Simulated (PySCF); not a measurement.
Gas-phase reaction: 4 (CH3)2NH + CH2NH = 5 CH3NH2 + C4H6 (cyclic)

Method: PySCF energies plus ideal-gas RRHO corrections (1 bar). † marks an energy on the PBE0/def2-TZVP geometry and frequencies; other levels use their own. MP2 freezes the core. 6-31G* has spherical d functions here. All species are closed-shell singlets. B3LYP is the form with VWN-RPA correlation. CH2NH: computed as isolated molecules; such fragments, hydroxides, amides, oligomers or adducts are transient or little studied in the gas. MP2 isn't extrapolated to the basis-set limit; its ΔH°(298 K) is 65.9 kJ in def2-SVP and 31.3 kJ in def2-TZVPP. The harmonic model lacks anharmonicity and excited electronic states, which grow with temperature; levels with a mode under 35 cm⁻¹ are left out. Internal rotation in (CH3)2NH, CH3NH2 is treated as a harmonic vibration of one conformer, which makes the entropy rough.

```
level               ΔE electronic, kJ  ΔH°(298 K), kJ  ΔS°(298 K), J/K  ΔG°(1600 K), kJ
------------------  -----------------  --------------  ---------------  ---------------
B3LYP/def2-TZVP†                   48              45              151             -191
HF/6-31G*                          93              88              151             -150
HF/def2-TZVP†                      51              49              151             -188
M06-2X/def2-TZVP†                  57              54              151             -183
MP2/def2-SVP†                      69              66              151             -171
PBE/def2-TZVP†                     44              41              151             -196
PBE0/def2-QZVP†                    30              27              151             -210
PBE0/def2-SVP†                     69              66              151             -170
PBE0/def2-TZVP                     41              38              151             -198
LDA/def2-TZVP†                     67              65              151             -172
ωB97X-V/def2-TZVP†                 56              53              151             -183
```
ΔH° is lowest at PBE0/def2-QZVP† and highest at HF/6-31G*. No reference value is set beside these.
